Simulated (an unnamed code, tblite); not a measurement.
Forces on C₅ at its PBE-D4/def2-SVP geometry. The state is a singlet with charge 0.

The xTB rows come from tblite. The restricted singlet is unstable towards broken spin symmetry in Hartree–Fock (as tested in another run); at PBE-D4/def2-TZVP this wasn't settled. Another isomer (singlet) lies 2.57 eV lower at PBE0-D4/def2-TZVP; other spin states weren't run for this one.

GFN1-xTB (tblite), largest force 2.93 eV/Å:

```xyz
5
positions Å, forces eV/Å
C     0.157   -0.824   -1.080    0.282    1.003    1.014
C    -0.563   -0.518    0.041    0.287    0.261   -0.022
C    -0.723    0.305    1.121    0.946    0.127   -1.107
C     1.049   -0.029   -0.318   -2.505    1.270    0.842
C     0.081    1.067    0.236    0.989   -2.661   -0.726
```

GFN2-xTB (tblite), largest force 2.50 eV/Å:

```
C 0.164 0.696 0.509
C -0.035 -0.036 -0.001
C 0.670 0.073 -0.571
C -1.889 1.332 0.963
C 1.091 -2.064 -0.900
```

PBE-D4/def2-TZVP (unnamed code), largest force 0.28 eV/Å:

```
C -0.202 0.094 0.097
C 0.108 0.097 -0.010
C 0.076 -0.211 -0.093
C 0.180 -0.164 0.129
C -0.162 0.185 -0.123
```

Wall-clock with 5 atoms in the input: PBE-D4/def2-TZVP single point in the unnamed code, 0.95 s on 4 threads, on Arm Neoverse V2. Time covers all that its run computed. The hosts were shared with other jobs. The unnamed code was a development build.
